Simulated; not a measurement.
**Cubic BN: Born effective charge (magnitude) by level of theory**

No measured value is used here.

| level (code) | value (e) | cell (Å³/atom) |
|---|---|---|
| LDA | 1.88 | 5.74 |
| PBE | 1.91 | 5.95 |
| PBEsol | 1.90 | 5.86 |
| PBE-D3(BJ) | 1.91 | 5.86 |
| r²SCAN | (withheld) | 5.88 |

Task: Complete the blanks.

Result: 
- r²SCAN, value (e): 1.98

Each level is taken at its own relaxed cell. Cutoffs and k meshes differ between the levels. The program's density-functional and Hartree–Fock values are scalar-relativistic unless marked +SOC, with PAW data made under PBE.
